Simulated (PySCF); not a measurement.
Choosing a molecule for a target property.

All species are isolated and taken at one optimised geometry, non-relativistic unless stated. Electronic properties by PySCF.

Dipoles, sizes and rotational constants follow the conformer. The torsions of the flexible species, by atom-mapped SMILES:
- `[CH3:1][CH2:2][O:3][C:4]([CH3:5])([CH3:6])[CH3:7]`: C1–C2–O3–C4 179°, C2–O3–C4–C5 179°
- `[CH3:1][O:2][c:3]1[cH:4][cH:5][cH:6][s:7]1`: C1–O2–C3–C4 2°
- `[O:1]=[N:2][c:3]1[cH:4][cH:5][cH:6][cH:7][cH:8]1`: O1–N2–C3–C4 180°

Task: Wanted: HOMO energy below -9 eV (PBE0/pcSseg-1) and HOMO–LUMO gap above 9 eV (PBE0/pcSseg-1), at PBE0-D3(BJ)/def2-SVP geometries. Which candidate meets both?
A. `CCOC(C)(C)C`
B. `N#CCC#N`
C. `c1ccncc1`
D. `C1CCC1`
E. `O=NC1=CC=CC=C1`
F. `COc1cccs1`

Result: B. Computed values:
```
       species  HOMO energy  HOMO–LUMO gap
       N#CCC#N    -10.08 eV        9.57 eV
        C1CCC1     -8.64 eV       10.18 eV
      c1ccncc1     -7.42 eV        6.59 eV
   CCOC(C)(C)C     -7.17 eV        8.56 eV
O=NC1=CC=CC=C1     -6.52 eV        3.73 eV
     COc1cccs1     -6.10 eV        6.10 eV
```

Task: Wanted: dipole moment between 1.8 D and 3 D (PBE0/pcSseg-1) and smallest rotational constant above 2 GHz (PBE0-D3(BJ)/def2-SVP), at PBE0-D3(BJ)/def2-SVP geometries. Which candidate meets both?
A. `c1ccsc1OC`
B. `c1cnccc1`
C. `CCOC(C)(C)C`
D. `C1CCC1`
E. `BrC1=CC=CC=C1`
F. `N#CCC#N`

Result: B. Computed values:
| species | dipole moment | smallest rotational constant |
| --- | --- | --- |
| C1CCC1 | 0.00 D | 6.368 GHz |
| CCOC(C)(C)C | 1.19 D | 1.548 GHz |
| BrC1=CC=CC=C1 | 1.69 D | 0.847 GHz |
| c1ccsc1OC | 1.92 D | 1.330 GHz |
| c1cnccc1 | 2.25 D | 2.971 GHz |
| N#CCC#N | 3.84 D | 2.613 GHz |

Wall time of the runs with 7 to 21 atoms in the input: PBE0/pcSseg-1 NMR shielding (7 runs), 6.9 to 28 s each; PBE0-D3(BJ)/def2-SVP geometry optimisation (6 runs), 5.7 s to 1.8 min each. They ran on one thread of Intel Xeon at 2.3 GHz (where recorded). Each time covers all that its run computed. Some hosts were shared, so the times are rough.
